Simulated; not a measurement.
[OH···H···SiH2], singlet: transfer scan

Starting geometry:

```xyz
6

O    -1.7597    0.0172    0.0000
H    -2.0090    0.9438    0.0000
H    -0.8001    0.0172    0.0000
Si    0.9883    0.0172    0.0000
H     1.6005   -0.8571    1.0900
H     1.6005   -0.8571   -1.0900
```

From there H3 is moved from one fragment to the other while all else, the fragments' distance too, stays fixed; atoms are numbered as listed. Energies are in kcal/mol, counted from the starting geometry at the same level.

Basis cc-pVDZ. Correlated methods freeze the noble-gas cores. Prefix R: restricted or restricted open-shell reference; prefix U: unrestricted.

Unrestricted rows (U) aren't spin-pure: their determinants' ⟨S²⟩ exceeds S(S+1) by up to 0.92, so they mix in states of higher spin, at the starting point too.

Full CI isn't at hand for all of this; RCCSDT(Q) serves as the reference, and is uncertain by about the last step of the cluster series. The frozen core follows each run's orbitals, which can shift R against U totals by a few meV.

```
distance O1-H3 (Å)  RCCSDT(Q)  error RMP2  error UMP2  error CISD  error RCCSD  error UCCSD(T)  error RCCSDT
             0.892        2.5        -0.1        -0.5        -0.9         -0.4            -0.2          -0.1
             0.960        0.0         0.0         0.0         0.0          0.0             0.0           0.0
             1.009        1.8         0.1         0.6         0.8          0.4             0.2           0.0
             1.059        5.5         0.3         1.5         1.7          0.9             0.6           0.1
             1.109       10.4         0.7         2.8         2.9          1.5             1.1           0.2
             1.159       15.9         1.2         4.5         4.3          2.3             2.0           0.3
             1.208       21.5         2.0         6.0         6.0          3.2             2.9           0.4
             1.258       27.1         3.1         6.8         8.1          4.4             3.6           0.6
             1.308       32.7         4.6         6.6        10.7          5.8             3.8           0.8
```

Errors are those of relative energies. In total energy the starting point itself misses RCCSDT(Q) by: RMP2 27.4, UMP2 31.1, CISD 25.4, RCCSD 5.5, UCCSD(T) 1.3, RCCSDT 0.5 kcal/mol.

Spread of the error over the points with a reference, to 1.308 Å (largest less smallest): RCCSDT 0.9, UCCSD(T) 4.0, RMP2 4.6, RCCSD 6.2, UMP2 7.2, CISD 11.5 kcal/mol.

Time and hardware: 169 timed runs behind this (inputs of 6 atoms) took 0.69 s to 1.7 min of wall time each (median 2.9 s), on one thread of Intel Xeon Platinum 8375C. Of these: CCSD(T)/cc-pVDZ (18 runs), 0.87 to 13 s each; CCSDT(Q)/cc-pVDZ (18 runs), 16 s to 1.7 min each. Launch command: `dft run in.yaml --threads 1 --pin off --events-out ev --progress --plain --max-ram 2393MiB`. The times give a sense of scale, and aren't a controlled comparison. The hosts were shared, so the times are rough. The program was a development build.
